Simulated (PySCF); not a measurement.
# [SF3]-: relaxation and vibrations of the triplet

Aim: relax [SF3]- as a triplet from a hand-made trigonal pyramidal geometry, check by its vibrations whether the end is a minimum, and collect its spectrum and constants.

Method: PBE0, basis S def2-SVPD, F def2-SVPD, no relativity, density fitting; program: PySCF 2.14.0.

**1. The system as given**

4 atoms, charge -1, spin multiplicity 3.

Bond lengths: S1–F2 1.670 Å, S1–F3 1.670 Å, S1–F4 1.670 Å. Angles: F2–S1–F3 99.8°, F2–S1–F4 99.8°, F3–S1–F4 99.8°.

Z-matrix (Å, degrees; charge -1 multiplicity 3):
```
S
F  1 1.6700
F  1 1.6700 2 99.75
F  1 1.6700 2 99.75 3 -101.77
```

**2. Trigonal pyramidal start, triplet: relaxation**

The steps below are one call of a driver around PySCF. For each, scf.py gives the equivalent set-up of the SCF; relaxations use the driver's own optimiser. Before each start the driver seeks the lowest SCF state from one or more starting densities and follows internal instabilities, so scf.py alone need not reach the same state.

The program finds C3v symmetry in the start, which this walk keeps.

The input, scf.py:

```python
from pyscf import gto, scf, dft
mol = gto.M(atom='''
S     -0.000000    -0.000000    -0.502255
F      1.474543    -0.000008     0.281744
F     -0.737264     1.276996     0.281745
F     -0.737279    -1.276987     0.281746''',
    basis={'S': 'def2-SVPD', 'F': 'def2-SVPD'},
    charge=-1, spin=2)
mf = dft.UKS(mol, xc='PBE0')
mf.grids.atom_grid = (50, 194)
aux = {'S': 'def2-universal-JKFIT', 'F': 'def2-universal-JKFIT'}
mf = mf.density_fit(auxbasis=aux)
mf.kernel()
```

The optimiser's trace:

```
step  energy (Eh)  change (kJ/mol)  largest symmetric gradient (Eh/bohr)
   0  -696.840812             0.00                               0.20266
   1  -696.903084          -163.49                               0.03982
   2  -696.906449          -172.33                               0.00281
   3  -696.906594          -172.71                               0.00116
   4  -696.906597          -172.72                               0.00028
```

The walk needed 6 s of wall time on 4 threads, shared host.

Geometry (Å) and forces (eV/Å) at some steps:

```
step 0
S    0.000   0.000  -0.502   0.002   0.000 -10.421
F    1.475   0.000   0.282   1.686   0.000   3.476
F   -0.737   1.277   0.282  -0.844   1.461   3.473
F   -0.737  -1.277   0.282  -0.844  -1.461   3.473
step 1
S    0.000   0.000  -0.714   0.015   0.000  -2.048
F    1.443   0.000   0.352  -0.060   0.000   0.685
F   -0.722   1.250   0.352   0.023  -0.048   0.681
F   -0.722  -1.250   0.352   0.023   0.048   0.681
step 2
S    0.000   0.000  -0.789   0.001   0.000   0.142
F    1.390   0.000   0.377   0.145   0.000  -0.044
F   -0.695   1.204   0.377  -0.073   0.124  -0.049
F   -0.695  -1.204   0.377  -0.073  -0.124  -0.049
step 3
S    0.000   0.000  -0.780   0.003   0.000  -0.060
F    1.405   0.000   0.374   0.014   0.000   0.024
F   -0.702   1.216   0.374  -0.009   0.013   0.018
F   -0.702  -1.216   0.374  -0.009  -0.013   0.018
step 4
S    0.000   0.000  -0.781   0.003   0.000  -0.014
F    1.405   0.000   0.375   0.003   0.000   0.009
F   -0.703   1.217   0.375  -0.003   0.004   0.003
F   -0.703  -1.217   0.375  -0.003  -0.004   0.003
```

After 4 steps and 172.7 kJ/mol it ends at C3v: S–F 1.819 Å (×3); F–S–F 84.0° (×3).

**3. Vibrations and properties at this point**

The point is checked on the finer grid, and tightened if its gradient asks for it. The Hessian and the dipole derivatives come from central differences of analytic gradients, with steps of 0.01 bohr.

Changes to scf.py since step 2:

```diff
@@ -3,4 +3,4 @@
-S     -0.000000    -0.000000    -0.502255
-F      1.474543    -0.000008     0.281744
-F     -0.737264     1.276996     0.281745
-F     -0.737279    -1.276987     0.281746''',
+S     -0.000000    -0.000000    -0.740417
+F      1.405098    -0.000008     0.415266
+F     -0.702542     1.216854     0.415266
+F     -0.702556    -1.216846     0.415267''',
@@ -10 +10 @@
-mf.grids.atom_grid = (50, 194)
+mf.grids.atom_grid = (75, 302)
```

This SCF starts from the last density.

SCF at the final geometry:

```text
init E= -696.906601031325
[... the frontier-level lines of each cycle are left out ...]
cycle= 1 E= -696.906601030897  delta_E= 4.28e-10  |g|= 4.01e-05  |ddm|= 3.86e-05
cycle= 2 E= -696.906601029084  delta_E= 1.81e-09  |g|= 8.2e-05  |ddm|= 7.8e-05
cycle= 3 E= -696.906601031467  delta_E= -2.38e-09  |g|= 2.08e-06  |ddm|= 5.25e-05
cycle= 4 E= -696.906601031468  delta_E= -9.09e-13  |g|= 3.01e-07  |ddm|= 1.44e-06
Extra cycle  E= -696.906601031468  delta_E= -3.41e-13  |g|= 3.98e-07  |ddm|= 5.09e-07
converged SCF energy = -696.906601031468  <S^2> = 2.0077219  2S+1 = 3.0051435
```

The whole step took 21 s.

Geometry: C3v; S–F 1.819 Å (×3); F–S–F 84.0° (×3).

Harmonic modes (main isotopes):

```
symmetry  ω (cm⁻¹)  IR (km/mol)  μ (u)
       e      154i          208  19.98
       e       336          103  21.74
      a1       366          0.6  19.61
      a1       620          142  24.64
```

2 modes are imaginary, the largest at 154i cm⁻¹: a saddle point, not a minimum.

Constants and moments:

```
Dipole moment about the centre of mass                          : 1.64 D
Highest occupied level                                          : -0.55 eV
Lowest empty level                                              : 3.42 eV
Rotational constants                                            : 0.2016, 0.2016, 0.1498 cm⁻¹
Zero-point energy (real modes)                                  : 9.9 kJ/mol
Principal polarisabilities                                      : 41.9, 42.9, 42.9 bohr³
Principal traceless quadrupole moments about the centre of mass : -2.29, -2.29, 4.58 D Å
Spin squared ⟨S²⟩                                               : 2.008
```

Charges (e) and bond orders:

```
  atom  Mulliken  Löwdin  polar tensor  spin (Mulliken)  Mayer order to S1
    S1      0.52    0.89          1.14             1.76                  –
F2,3,4     -0.51   -0.63         -0.71             0.08               0.52
```

Mulliken populations on S1: s 5.84, p 9.36, d 0.28.

**4. Downhill along the imaginary mode**

The start is the last point, displaced along its most imaginary mode.

The program finds C1 symmetry in the start. Threshold on the gradient: 0.0003 Eh/bohr, with a further test on the energy change.

Changes to scf.py since step 3:

```diff
@@ -3,4 +3,4 @@
-S     -0.000000    -0.000000    -0.740417
-F      1.405098    -0.000008     0.415266
-F     -0.702542     1.216854     0.415266
-F     -0.702556    -1.216846     0.415267''',
+S      0.044932    -0.026030    -0.740367
+F      1.297610    -0.033072     0.373854
+F     -0.727886     1.326548     0.456849
+F     -0.645339    -1.249671     0.415247''',
@@ -10 +10 @@
-mf.grids.atom_grid = (75, 302)
+mf.grids.atom_grid = (50, 194)
```

Energy and gradient, step by step:

```
step  energy (Eh)  change (kJ/mol)  largest gradient (Eh/bohr)
   0  -696.906278             0.00                     0.01199
   1  -696.907169            -2.34                     0.00969
   2  -696.907565            -3.38                     0.00676
   3  -696.907867            -4.17                     0.00446
   4  -696.908303            -5.32                     0.00328
   5  -696.908532            -5.92                     0.00316
   6  -696.908757            -6.51                     0.00377
   7  -696.908901            -6.89                     0.00132
   8  -696.908928            -6.96                     0.00044
   9  -696.908932            -6.97                     0.00026
  10  -696.908934            -6.97                     0.00017
```

The walk took 16 s.

End point (Cs, 10 steps, 7.0 kJ/mol gained): S–F 1.643 Å, S–F 2.022 Å, S–F 2.028 Å; F–S–F 85.3° (×2), F–S–F 97.3°.

**5. Is it a minimum? Harmonic modes**

As before: finer grid, then central differences.

Changes to scf.py since step 4:

```diff
@@ -3,4 +3,4 @@
-S      0.044932    -0.026030    -0.740367
-F      1.297610    -0.033072     0.373854
-F     -0.727886     1.326548     0.456849
-F     -0.645339    -1.249671     0.415247''',
+S      0.042997     0.003376    -0.706009
+F      1.297492     0.001046     0.353750
+F     -0.688127     1.517808     0.424071
+F     -0.681813    -1.524534     0.409909''',
@@ -10 +10 @@
-mf.grids.atom_grid = (50, 194)
+mf.grids.atom_grid = (75, 302)
```

SCF at the final geometry:

```text
init E= -696.909062937323
[... the frontier-level lines of each cycle are left out ...]
cycle= 1 E= -696.909062937313  delta_E= 1.07e-11  |g|= 6.2e-06  |ddm|= 8.03e-06
Extra cycle  E= -696.909062937264  delta_E= 4.91e-11  |g|= 1.27e-05  |ddm|= 1.35e-05
converged SCF energy = -696.909062937264  <S^2> = 2.0123889  2S+1 = 3.0082479
```

The whole step took 34 s.

Geometry: Cs; S–F 1.642 Å, S–F 2.026 Å (×2); F–S–F 85.2° (×2), F–S–F 97.3°.

Modes, for the most abundant isotopes:

```
symmetry  ω (cm⁻¹)  IR (km/mol)  μ (u)
      a'       107          2.1  19.49
     a''       162         28.9  19.00
      a'       228         16.8  19.92
     a''       371          118  23.82
      a'       409         69.4  23.72
      a'       762         96.5  22.68
```

No imaginary mode, so this is a minimum.

Constants and moments:

```yaml
Dipole_moment_about_the_centre_of_mass: 2.85 D
Highest_occupied_level: -1.14 eV
Lowest_empty_level: 2.60 eV
Rotational_constants: 0.2254, 0.1499, 0.122 cm⁻¹
Zero-point_energy: 12.2 kJ/mol
Principal_polarisabilities: 34.1, 47.3, 53.1 bohr³
Principal_traceless_quadrupole_moments_about_the_centre_of_mass: -9.81, 1.38, 8.43 D Å
Entropy_at_298.15_K_and_1_bar_electronic_part_spin_only: 322.3 J/(mol K)
Heat_capacity_Cp_at_298.15_K: 72.3 J/(mol K)
Enthalpy_at_298.15_K_above_0_K: 16.72 kJ/mol
Rotational_symmetry_number: 1
Spin_squared_⟨S²⟩: 2.012
```

Charges (e) and bond orders:

| atom | Mulliken | Löwdin | polar tensor | spin (Mulliken) | Mayer order to S1 |
| --- | --- | --- | --- | --- | --- |
| S1 | 0.55 | 0.91 | 0.94 | 1.58 | – |
| F2 | -0.43 | -0.60 | -0.50 | -0.01 | 0.68 |
| F3,4 | -0.56 | -0.66 | -0.72 | 0.21 | 0.45 |

Mulliken populations on S1: s 5.87, p 9.35, d 0.23.

**6. All stationary points**

| spin | group | bonds | imaginary modes (cm⁻¹) | ΔE (kJ/mol) | with zero-point energy |
| --- | --- | --- | --- | --- | --- |
| triplet | Cs | S–F 1.642 Å, S–F 2.026 Å (×2) | none | 0.0 | 0.0 |
| triplet | C3v | S–F 1.819 Å (×3) | 154i, 154i | 6.5 | – |

**7. Summary of results**

| quantity | value |
| --- | --- |
| minimum | triplet, Cs |
| geometry | S–F 1.642 Å, S–F 2.026 Å (×2); F–S–F 85.2° (×2), F–S–F 97.3° |
| wavenumbers (cm⁻¹) | 107 (a'), 162 (a''), 228 (a'), 371 (a''), 409 (a'), 762 (a') |
| dipole moment (centre of mass) | 2.85 D |
| highest occupied, lowest empty level (either spin) | -1.14, 2.60 eV |
| polar-tensor charge of S1 | +0.94 e |
| zero-point energy | 12.2 kJ/mol |
| entropy at 298.15 K | 322.3 J/(mol K) |
| ⟨S²⟩ | 2.012 |

In words: The trigonal pyramidal start (C3v) ends in a minimum of Cs symmetry, after a first stop at a second-order saddle point 6.5 kJ/mol higher, from which it was pushed off along an imaginary mode. The strongest infrared band lies at 371 cm⁻¹ (a'', mixed). Most of the spin sits on S1 (Mulliken spin 1.58, against 2 for the whole molecule). Other starts or spin states, not run here, may lie lower.

The search up to here needed 86 s of wall time on 4 threads, shared host.
